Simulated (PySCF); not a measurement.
## Calculated NMR parameters of c1cnoc1

```
Formula                               : C3H3NO
SMILES                                : c1cnoc1
InChI                                 : InChI=1S/C3H3NO/c1-2-4-5-3-1/h1-3H
Point group of the computed structure : Cs
Degrees of unsaturation               : 3
Carbon signals                        : 3
Proton signals                        : 3
```

Atoms are numbered as in `[cH:1]1[cH:2][n:3][o:4][cH:5]1`. Each H is labelled by its parent atom.

Relativity neglected, in vacuum, one conformer. σ from GIAO-PBE0/pcSseg-1; B3LYP/pcJ-1 coupling constants; GFN2-xTB geometry; PySCF.

Chemical shifts δ = σref − σ; 1H, 13C against TMS; 15N against NH3; H2O for 17O, all at this level.

| carbon | δC, type | δH (multiplicity, J in Hz) | HMBC from (abs. J ≥ 3 Hz) | span of the C tensor (ppm) |
| --- | --- | --- | --- | --- |
| C1 | 110.7, CH | 6.55 (t, 2.0) | H(C5), H(C2) | 164 |
| C2 | 152.8, CH | 8.38 (d, 2.1) | H(C5), H(C1) | 210 |
| C5 | 164.8, CH | 8.68 (d, 1.8) | H(C2), H(C1) | 184 |

Other nuclei:
```json
{"atoms": "N3", "nucleus": "15N", "environment": "pyridine-type nitrogen of an azole", "δ (ppm)": "423.9", "σ (ppm)": "-156.2"}
{"atoms": "O4", "nucleus": "17O", "environment": "aromatic ring oxygen", "δ (ppm)": "410.4", "σ (ppm)": "-74.3"}
```

Selected couplings (Hz, signed; the shortest-range and largest first, 30 at most; isotopes 13C, 1H, 15N): 1J(C5,H(C5)) 210.8, 1J(C2,H(C2)) 199.1, 1J(C1,H(C1)) 189.4, 1J(C1,C5) 77.0, 1J(C1,C2) 54.0, 1J(C2,N3) 4.4, 2J(N3,H(C2)) -16.6, 2J(C2,C5) 2.3, 2J(N3,C5) 2.2, 2J(C1,N3) 1.5, 3J(H(C1),H(C2)) 2.1, 3J(H(C1),H(C5)) 1.8, 3J(N3,H(C1)) -1.2.

- Carbon types of the structure: 3 × CH, which accounts for all hydrogens.
- δC 164.8: aromatic CH next to the ring oxygen.
- δC 152.8: aromatic CH next to a ring nitrogen; the adjacent pyridine-type nitrogen withdraws density from it.
- δC 110.7: aromatic CH.
- δH 8.68: hydrogen on an aromatic CH next to the ring oxygen; aromatic region.
- δH 6.55: hydrogen on an aromatic CH; ring-current deshielding.

Multiplet labels drop couplings under 1 Hz and merge nearly equal ones. Unscaled 3J(H,H) at this level run about 10 % above measured values. Shifts are as computed. Against solution values, carbons near 30 ppm lie about +3 ppm off and those near 130 ppm about +5 ppm. Of 1211 compounds with measured shifts, 218 miss one by over three times the rms of a fit or turn the order of signals round; such compounds aren't used in these exercises. Unscaled 17O shifts of doubly bonded oxygen tend to come out too high, by tens of ppm or more. Experimental scales use liquid or dissolved standards, which lie at an offset from isolated NH3 (liquid NH3: subtract about 20 ppm) and H2O (liquid H2O: subtract about 36 ppm). Unscaled 15N shifts of sp2 nitrogen come out 20 to 40 ppm too high even then.

Wall times with 8 atoms in the input: PBE0/pcSseg-1 NMR shielding, 5.8 s; B3LYP/pcJ-1 indirect spin-spin coupling, 17 s. They ran on one thread (processor not recorded). The times give a sense of scale, and aren't a controlled comparison.
